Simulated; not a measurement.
**What it costs to change the join: bcc Mo (0 0 1) on silicon (0 0 1)**

Periodic stacks without vacuum, bcc Mo (0 0 1) on silicon (0 0 1); both interfaces of a cell carry the change. As cut, the substrate ends in Si and Si planes and the film in Mo and Mo planes. All cells share the in-plane lattice within 0.1 %; atoms, period and the film's lateral shift were relaxed first with the CHGNet potential, then at PBE, once from one start each, so registries can end apart. The unchanged cell is such a single relaxation too: if a lower arrangement of it exists, the changes cost more than shown. Left out: 2 cells whose period moved by more than 2.5 % (with added atoms, fell by over 1 % or rose by over 10 %) or whose in-plane lattice differs.

Plane-wave PAW runs of the program, PBE at 420 eV, without spin–orbit coupling or a Hubbard term. The stacks are run without spin polarisation. The cells are models built for this series, cut from the relaxed bulk crystals, with the Mo film compressed by 3.3 % along both in-plane directions to fit silicon, not measured interface structures.

| cell | atoms gained or lost | period at the end (Å) | total energy (eV) | energy per atom added, swapped in or removed (eV) |
|---|---|---|---|---|
| unchanged | – | 24.93 | -276027.567 | – |
| 2 Al on substrate sites at each interface | +4 Al, −4 Si | 24.85 | -275634.496 | -0.04 |
| 2 B on substrate sites at each interface | +4 B, −4 Si | 24.59 | -274108.117 | -0.03 |
| 2 C on substrate sites at each interface | +4 C, −4 Si | 24.40 | -274486.123 | +0.36 |
| 2 Ga on substrate sites at each interface | +4 Ga, −4 Si | 25.26 | -288616.566 | -0.04 |
| 2 P on substrate sites at each interface | +4 P, −4 Si | 24.81 | -276509.587 | -0.64 |
| 2 S added at each interface | +4 S | 26.03 | -279637.013 | -0.31 |
| 2 Sb on substrate sites at each interface | +4 Sb, −4 Si | 25.52 | -299422.004 | +0.07 |
| 2 Se added at each interface | +4 Se | 26.28 | -297902.582 | +0.33 |
| 5 P on substrate sites at each interface | +10 P, −10 Si | 25.42 | -277229.859 | ? |

References, each relaxed at the same level, per atom: Al from fcc Al, -537.505 eV; B from alpha boron, -155.914 eV; C from diamond, -250.808 eV; Ga from alpha gallium, -3783.021 eV; P from black phosphorus, -755.674 eV; S from S8 molecule in a box, -902.050 eV; Sb from rhombohedral Sb, -6484.489 eV; Se from trigonal Se, -5469.079 eV; Si from silicon, -635.810 eV. Gases are single molecules in a box, without zero-point energy.

**Question.** Work out the missing value, for «5 P on substrate sites at each interface», and say where it stands among the rows.

**Answer.** [-277229.859 − (-276027.567) − 10 × (-755.674) + 10 × (-635.810)] / 10 = -0.37 eV, number 2 of 9 from the lowest. A positive value means that the change costs energy against the references at 0 K, at PBE.
